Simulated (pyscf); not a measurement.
H₃Si–SiH₂–AsH₂ + H₂ → H₃Si–AsH₂ + SiH₄, a multi-bond step (singlet surface; As–H, Si–Si, H–H broken, As–H, H–Si, H–Si formed). Single points on ωB97X-D3(BJ)/def2-SVP structures (PySCF, gas phase). Energies in kcal/mol from the separated reactants.

Small-basis levels: PySCF, no dispersion term, spherical d functions. AM1 to PM7: differences of heats of formation from MOPAC, which are fitted to 298 K values and so differ in kind from electronic energies by zero-point and thermal terms. Cost: rough CPU time at the saddle relative to B3LYP/6-31G*+LANL2DZ, from one job on a shared machine.

```tsv
level	barrier	reaction energy	cost
MP2/6-31G*+LANL2DZ	86.1	-1.6	0.1
B3LYP/STO-3G	?	-2.6	0.8
B3LYP/3-21G	?	-0.6	1.0
B3LYP/6-311+G**+LANL2DZ	73.3	-5.8	2
PM3	47.6	+19.3	–
PM6	94.6	+24.7	–
PM7	125.9	+40.0	–
ωB97M-D3(BJ)/def2-TZVP	?	-4.9	–
```

Q: Some entries are withheld; supply them.

A: 
- B3LYP/STO-3G, barrier: 103.4
- B3LYP/3-21G, barrier: 74.9
- ωB97M-D3(BJ)/def2-TZVP, barrier: 69.9

Against the last row the barrier runs from -22.4 (PM3) to +55.9 kcal/mol (PM7). ωB97M-D3(BJ)/def2-TZVP has limits of its own. H₃Si–SiH₂–AsH₂ lies 7.4 kcal/mol over its isomer H₃Si–AsH–SiH₃ (electronic energy, ωB97M-D3(BJ)/def2-TZVP). One saddle was located; it need not be the lowest between these sides. In the def2 sets elements up to Kr have no core potential.
